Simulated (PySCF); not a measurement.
## Curvature of the energy in the electron number along the noble gases

Calculated with PySCF 2.14, in def2-TZVPPD, non-relativistic, def2-TZVPPD with the def2 core potential (28 electrons), ECP, def2-TZVPPD with the def2 core potential (60 electrons), ECP: one orbital is emptied in steps, and each cell gives the departure of E from the straight line at half an electron, in eV (from a cubic fit). The exact functional gives zero.

| species | orbital | LDA | PBE | r2SCAN | PBE0 | BHandHLYP | LC-wPBE | wB97X | UHF |
| --- | --- | --- | --- | --- | --- | --- | --- | --- | --- |
| Ar | 3p beta | -1.42 | -1.36 | -1.23 | -0.94 | -0.53 | -0.20 | -0.30 | 0.35 |
| Kr | 4p beta | -1.25 | -1.20 | -1.10 | -0.83 | -0.49 | -0.12 | -0.22 | 0.28 |
| Xe | 5p beta | -1.07 | -1.03 | -0.94 | -0.72 | -0.44 | -0.04 | -0.15 | 0.22 |
| Rn | 6p beta | -1.01 | -0.98 | -0.88 | -0.68 | -0.42 | -0.02 | -0.14 | 0.20 |

**Question.** How does the mean departure depend on the functional?

**Answer.** LDA -1.19 eV; PBE -1.14 eV; r2SCAN -1.04 eV; PBE0 -0.79 eV; BHandHLYP -0.47 eV; LC-wPBE -0.09 eV; wB97X -0.20 eV; UHF 0.26 eV. Semilocal functionals are convex (delocalisation error), Hartree-Fock is concave or straight, and exact exchange removes curvature roughly in proportion to its share, so among the functionals the range-separated hybrids usually come closest to zero.

No spin-orbit coupling is included.

Time and hardware: 32 timed runs behind this took 0.45 to 16 s of wall time each (median 4.3 s), on one thread of Arm Neoverse V1 or Arm Neoverse V2. The hosts were shared with other jobs.
